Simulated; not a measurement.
## [NH$_{2}$···H···Br], doublet along the distance N1-H4

Starting geometry:

```xyz
5

N    -2.6735   -0.0059   -0.0092
H    -2.9707    0.9620   -0.0092
H    -2.9707   -0.4082    0.8711
H    -1.6610   -0.0059   -0.0092
Br    0.5645   -0.0059   -0.0092
```

From there atom H4 is moved from one fragment to the other while all else, the fragments' distance too, stays fixed, so the hump isn't the reaction's barrier; atoms are numbered as listed. Energies are in kJ/mol, counted from the starting geometry at the same level.

Basis cc-pVDZ. Only valence electrons are correlated (noble-gas cores and the filled d shells of p-block atoms frozen). Prefix R: restricted or restricted open-shell reference; prefix U: unrestricted. No spin–orbit coupling is included, and no scalar relativity.

Coupled cluster chose its determinant by a search with trial CCSD, here up to 0.16 eV above the lowest Hartree–Fock solution of its kind. For open shells CISD is restricted-active-space CI with the open shells as a complete middle space. A value is left out where its run failed or describes another state than the reference as far as symmetry and spin tell, or, spin-broken singlets apart, can't be checked.

Full CI isn't at hand for all of this; UCCSDT(Q) serves as the reference, and is uncertain by the last step of the cluster series or more. The frozen core follows each run's orbitals, which can shift R against U totals by a few meV for light atoms and by up to 0.1 eV past Ca.

```tsv
distance N1-H4 (Å)	UCCSDT(Q)	error UHF	error CISD	error RCCSD(T)	error BCCD(T)	error RCCSDT	error UCCSDT
0.942	14.8	-7.5	-2.7	0.0	-0.2	-0.1	-0.1
1.012	0.0	0.0	0.0	0.0	0.0	0.0	0.0
1.112	14.3	11.9	5.1	0.2	0.3	0.1	0.2
1.211	47.1	25.2	13.2	0.8	0.9	0.4	0.4
1.311	79.1	33.5	–	1.6*	1.6*	0.9*	0.7
1.410	94.4	22.2	28.0	3.0	1.8	0.8	0.7
1.509	91.3	8.6	14.2	1.5	1.3	0.4	0.4
1.609	77.6	-0.9	6.9	0.7	0.7	0.1	0.2
1.708	63.3	-8.5	2.6	0.2	0.3	-0.1	0.1
```

An asterisk marks runs whose energy the program itself flagged as in doubt.

Errors are those of relative energies. In total energy the starting point itself misses UCCSDT(Q) by: UHF 837.8, CISD 85.3, RCCSD(T) 2.9, BCCD(T) 2.8, RCCSDT 1.5, UCCSDT 1.3 kJ/mol.

Spread of the error over the points with a reference, to 1.708 Å (largest less smallest): UCCSDT 0.8, RCCSDT 1.0, BCCD(T) 2.0, RCCSD(T) 3.0, CISD 30.7 (8 of 9 points), UHF 41.9 kJ/mol.

Cost: 166 timed runs behind this (inputs of 5 atoms) took 1 s to 1.9 min of wall time each (median 11 s), on one thread of Arm Neoverse V1. Among them: CCSD(T)/cc-pVDZ (18 runs), 3.7 to 36 s each; BCCD(T)/cc-pVDZ (9 runs), 4.3 to 24 s each; CCSDT(Q)/cc-pVDZ (18 runs), 67 s to 1.9 min each. Launch command: `dft run in.yaml --threads 1 --pin off --events-out ev --progress --plain --max-ram 2393MiB`. Each time covers all that its run computed. The hosts were shared with other jobs. The program was a development build.
